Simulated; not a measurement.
# What a trial cell of Hf2As relaxes into

These are results of DFT PBE, scalar-relativistic, plane waves, PAW, not measurements. Cutoff 420 eV, Γ-centred k mesh, Gaussian smearing, no spin polarisation in the final step.

A relaxed cell is given with its space group left out.

```xyz
6
Lattice="0.0000 4.0355 4.0355 4.0355 0.0000 4.0355 4.0355 4.0355 0.0000" Properties=species:S:1:pos:R:3 pbc="T T T"
Hf    5.0443    5.0443    5.0443
Hf    5.0443    3.0266    3.0266
Hf    3.0266    3.0266    5.0443
Hf    3.0266    5.0443    3.0266
As    0.0000    0.0000    0.0000
As    2.0177    2.0177    2.0177
```

The zero of energy is the elements' standard structures at the same level; no fitted shifts are applied.

Task: What space group does it have?

Result: Fd-3m (No. 227). Conventional cell: a = 8.071 Å. Hf has 6 Hf at 2.85 Å and 6 As at 3.35 Å; As is coordinated by 12 Hf at 3.35 Å and 4 As at 3.49 Å.

Task: What is its formation energy per atom?

Result: 0.35 eV/atom.

Task: Is it a metal?

Result: Yes, bands cross the Fermi level on the 8×8×8 mesh.

The final run used a 8×8×8 mesh on its 6-atom cell and 0.10 eV smearing. For metals, differences of a few meV/atom aren't resolved. Spin–orbit coupling is left out. The cell came from a trial start, so Hf2As may not exist in this structure.

Cost: 3 runs of about 1.8 core-minutes in all, on Intel Xeon Platinum 8488C (Sapphire Rapids) (shared hosts).